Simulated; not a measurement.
Task: a geometry optimisation of C₃H₄S, SMILES CC1=CS1, with the program through its Python package. Give the script and its output. Settings: CAM-B3LYP, 6-31G* basis, multiplicity 1.

The script, `opt_c3h4s.py`:
```python
"""Minimum-energy structure of C3H4S."""

import warnings

import dft as az
import numpy as np
from rdkit import Chem
from rdkit.Chem import AllChem

warnings.simplefilter("ignore", az.DeckWarning)

# a force-field geometry from the SMILES
rd = Chem.AddHs(Chem.MolFromSmiles("CC1=CS1"))
AllChem.EmbedMolecule(rd, randomSeed=792)
AllChem.UFFOptimizeMolecule(rd)
geometry = az.Crystal.molecule()
for atom, xyz in zip(rd.GetAtoms(), rd.GetConformer().GetPositions()):
    geometry = geometry.atom(atom.GetSymbol(), xyz.round(5).tolist())

calculation = geometry.calculation()
calculation = calculation.basis(gaussian="6-31G*")
calculation = calculation.functional("cam_b3lyp")
symbols = [site.symbol for site in geometry.cartesian_sites]
start = np.array([site.position_ang for site in geometry.cartesian_sites], dtype=float)
rep = calculation.relax(force_tolerance=0.01, max_steps=100).run().report
end = np.array(rep["positions_ang"])

print("reference energy %16.6f eV" % rep["reference_energy_ev"])
print("total energy     %16.6f eV" % rep["free_energy_ev"])
print("occupied orbitals outside the frozen core (up, down):", rep["n_occupied"], " frozen:", rep["n_frozen"], " virtual:", rep["n_virtual"])

print("final positions (A) and the move of each atom")
for symbol, xyz, old in zip(symbols, end, start):
    print(f"{symbol:2s} {xyz[0]:10.5f} {xyz[1]:10.5f} {xyz[2]:10.5f}   {np.linalg.norm(xyz - old):7.4f}")
with open("c3h4s_opt.xyz", "w") as handle:
    handle.write(f"{len(symbols)}\nrelaxed C3H4S\n")
    handle.writelines(f"{s:2s} {x:11.6f} {y:11.6f} {z:11.6f}\n" for s, (x, y, z) in zip(symbols, end))
```

```console
$ python opt_c3h4s.py
reference energy    -14006.805066 eV
total energy        -14006.805066 eV
occupied orbitals outside the frozen core (up, down): [19, 19]  frozen: 0  virtual: [53, 53]
final positions (A) and the move of each atom
C    -1.13132   -0.01034    0.00790    0.0496
C     0.33285    0.10110    0.00706    0.1559
C     1.52398   -0.34448   -0.04491    0.1273
S     1.56973    1.49397    0.13053    0.1330
H    -1.43710   -1.05567   -0.08966    0.0649
H    -1.54118    0.39651    0.93765    0.0745
H    -1.55499    0.56472   -0.82141    0.0746
H     2.23803   -1.14581   -0.12715    0.0617
```

It writes `c3h4s_opt.xyz`:
```text
8
relaxed C3H4S
C    -1.131321   -0.010340    0.007898
C     0.332846    0.101104    0.007057
C     1.523984   -0.344484   -0.044911
S     1.569731    1.493969    0.130531
H    -1.437097   -1.055668   -0.089660
H    -1.541182    0.396513    0.937647
H    -1.554992    0.564720   -0.821413
H     2.238031   -1.145814   -0.127149
```

Notes:
- Total energies depend on the basis set; only differences at equal settings carry meaning.
- The end point is the stationary point reached from this start; no frequency run checks that it is a minimum, and the basis set is modest.
- It ran for 31 s on 1 thread of Arm Neoverse V1 (shared host), peak memory 0.27 GiB.

(Lines on the test bed's own set-up are left out of the output.)
